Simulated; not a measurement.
Pulling on the Si1–H2 bond in H3Si (SMILES [SiH3]) (multiplicity 2 held, fragments rigid). Energies count from the point at 1.483 Å.
Geometry at that point (charge 0, multiplicity 2):
```csv
atom,x (Å),y (Å),z (Å)
Si,-0.0004,0.0000,0.0803
H,-0.5743,1.2882,-0.3781
H,1.4056,-0.1454,-0.3678
H,-0.8258,-1.1433,-0.3782
```

Restricted levels (R-, RO-) in cc, def2 and unpolarised 6-31G sets keep to the state of the molecule at rest. Unrestricted levels (U-) break spin symmetry where that is lower. Active spaces are followed from a long bond inwards. Curves can end on different states.

Cores are frozen in the correlated methods.

Run with Gaussian orbitals. Values without a source in brackets are computed.

Energies in eV.

```
R (Å)  U-HF/cc-pV(T+d)Z  RO-B3LYP/cc-pV(T+d)Z  U-wB97X-V/cc-pV(T+d)Z  U-MP2/cc-pV(T+d)Z  FIC-MRCISD+Q on CASSCF(3,3)/cc-pV(T+d)Z
-----  ----------------  --------------------  ---------------------  -----------------  ---------------------------------------
1.186              1.25                  1.24                   1.27               1.24                                     1.25
1.335              0.23                  0.24                   0.25               0.23                                     0.24
1.483              0.00                  0.00                   0.00               0.00                                     0.00
1.631              0.19                  0.16                   0.16               0.18                                     0.16
1.779              0.59                  0.51                   0.53               0.58                                     0.53
2.002              1.36                  1.19                   1.25               1.33                                     1.21
2.224              2.08                  1.87                   1.99               2.25                                     1.88
2.595              2.67                  2.86                   2.95               3.14                                     2.78
2.966              2.86                  3.36                   3.33               3.42                                     3.30
3.411              2.94                  3.45                   3.46               3.52                                     3.39
4.004              2.96                  3.48                   3.49               3.56                                     3.39
4.745              2.96                  3.49                   3.50               3.57                                     3.39
```

Doubts at one or more of the structures used: a spin-contaminated determinant (U-HF/cc-pV(T+d)Z, U-wB97X-V/cc-pV(T+d)Z, U-MP2/cc-pV(T+d)Z); a restricted determinant that unrestricted orbitals would lower (RO-B3LYP/cc-pV(T+d)Z).
